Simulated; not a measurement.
Born–Oppenheimer molecular dynamics of AlH6NO (9 atoms, charge 0, multiplicity 1). It starts at the highest image of a converged band. Of that band: The profile has 2 maxima (images 2, 4) with wells between them (image 3): this band takes more than one step, which may be the mechanism or a detour left from its start path. A vibrational analysis at the climbing image gives one clearly imaginary mode, 1205i cm⁻¹: a first-order saddle point. Another band between the same ends, with other settings, climbed to 0.481 eV only, so this may not be the lowest route.

All numbers below come from RKS B3LYP-D4/def2-SVP.

```yaml
ensemble: NVE (velocity Verlet)
time_step: 0.5 fs
steps_asked: 200
starting_velocities_drawn_for: 300 K
seed: 6676
```

First frame:

```xyz
9
Properties=species:S:1:pos:R:3
Al 0.018 0.393 -0.096
H -0.165 -0.411 1.501
N 1.608 0.132 -0.858
H 2.513 0.090 -0.400
H 1.707 -0.173 -1.821
H -1.296 0.307 -0.959
O 0.028 1.741 1.224
H 0.818 2.254 1.449
H -0.044 0.635 1.728
```

(1) How far do the bonds stretch over the last three quarters of this one trajectory? (Pairs bonded in most of those frames.)

Results:

(1) 
```
  bond  mean (Å)  spread (Å)  shortest  longest
Al1–H2     1.603       0.071      1.49     1.72
Al1–N3     1.801       0.014      1.78     1.83
Al1–H6     1.607       0.054      1.52     1.69
 N3–H4     1.019       0.017      0.99     1.05
 N3–H5     1.019       0.011      1.00     1.04
 O7–H8     0.974       0.022      0.94     1.01
 O7–H9     0.974       0.016      0.94     1.01
```

Mean temperature of the second half: 472 K. The conserved energy stayed within 0.23 meV per atom of its start (net change 0.095 meV per atom), so the integration is sound. The kinetic energy rose, since the run started high on the potential surface and went downhill. A run of 0.1 ps of so small a system gives no equilibrium averages. The orbitals stay closed-shell, which can raise the energy where a bond breaks towards radicals; this wasn't checked here.

The run took 8 min on 1 thread of Arm Neoverse V1, with other jobs on the host, peak memory 0.13 GiB.
